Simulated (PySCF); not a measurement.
**Computed properties of SiH2, SMILES [SiH2]**

SiH2, SMILES [SiH2] (connectivity only; charge and spin as stated), neutral, multiplicity 1. Coordinates come from a r2SCAN-D4/def2-TZVPD optimisation. The isomer is the one that the SMILES or the coordinates give; other isomers of the formula were not compared. Other conformers were not sampled. All values are computed for the isolated molecule unless a solvent is named; none is compared with measurement here.

**Structure.** The optimised structure has C2v symmetry. All 3 harmonic modes at r2SCAN-D4/def2-TZVPD (PySCF) are real, so it is a minimum.

**Vibrations.** The strongest infrared lines (harmonic, unscaled, degenerate partners summed) lie at 2045 cm⁻¹ (254 km/mol, H 96 %), 2041 cm⁻¹ (219 km/mol, H 97 %), 1008 cm⁻¹ (73 km/mol, H 97 %). The softest mode is at 1008 cm⁻¹ and the zero-point energy is 7.3 kcal/mol.

**Electronic structure.** PBE0/def2-TZVPD (PySCF) places the frontier levels at -6.89 and -3.11 eV, a gap of 3.78 eV, and gives a dipole moment of 0.17 D and a mean polarisability of 36.1 bohr³. PBE/def2-TZVPD (PySCF) at the same geometry gives -5.86 and -4.04 eV, so its gap is 1.96 eV narrower. An orbital gap is neither the optical nor the fundamental gap.

**Excitations.** TDDFT-PBE0/def2-TZVPD (PySCF) has S1 at 2.35 eV (529 nm, f = 0.013, weak); the most intense of the 10 singlets computed lies at 6.79 eV (f = 0.24). T1 (TDA) is at 1.04 eV. TDDFT-PBE/def2-TZVPD (PySCF) puts S1 at 2.31 eV.

**NMR.** GIAO shifts at HF/pcSseg-2 (PySCF) (non-relativistic, atoms alike by connectivity averaged): ¹H at 13.6 ppm against TMS; ²⁹Si at 752.5 ppm against TMS.

**Solvation.** SMD-PBE0/6-31G* (PySCF) gives -0.7 kcal/mol in water, -2.3 kcal/mol in ethanol, -1.6 kcal/mol in dimethylsulfoxide (1 M in both phases, gas-phase geometry). These are continuum values only: SiH2 is a strong Lewis acid that binds to the oxygen of such solvents and can insert into the O–H bonds of water and ethanol, which the model leaves out, so they don't rank the real solvents.
